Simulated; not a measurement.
We consider 1T (CdI2-type) ZrS2, described by PBE (PAW).

Numerical settings: plane-wave cutoff 520 eV, 12×12×6 k mesh (along the axes of the cell as run), scalar-relativistic PAW data made under PBE.

Cell (relaxed at this level):

```yaml
crystal:
  lattice:
    - [3.68512, 0.00000, 0.00000]
    - [-1.84256, 3.19140, 0.00000]
    - [0.00000, 0.00000, 6.77016]
  atoms:
    - { symbol: Zr, position: [0.00000, 0.00000, 0.00000] }
    - { symbol: S, position: [0.33333, 0.66667, 0.21394] }
    - { symbol: S, position: [0.66667, 0.33333, 0.78606] }
```

**Question.** Estimate the elastic constant C66, Voigt–Reuss–Hill bulk modulus, elastic constant C13, elastic constant C33, elastic constant C11, elastic constant C12 and elastic constant C44 that the calculation returns.

**Answer.** 
* **elastic constant C66**: 44.7 GPa
* **Voigt–Reuss–Hill bulk modulus**: 15.9 GPa
* **elastic constant C13**: 0.32 GPa
* **elastic constant C33**: 2.11 GPa
* **elastic constant C11**: 111 GPa
* **elastic constant C12**: 21.4 GPa
* **elastic constant C44**: 0.43 GPa

Note: the cell comes from a level without a dispersion term, which matters for the spacing of layers, chains or molecules; the cell has widely spaced layers and the level no dispersion term, so their spacing and the moduli can rest on weak binding.

Elastic constants are with the ions relaxed.

Cost on a shared machine: very roughly 18 core-minutes.
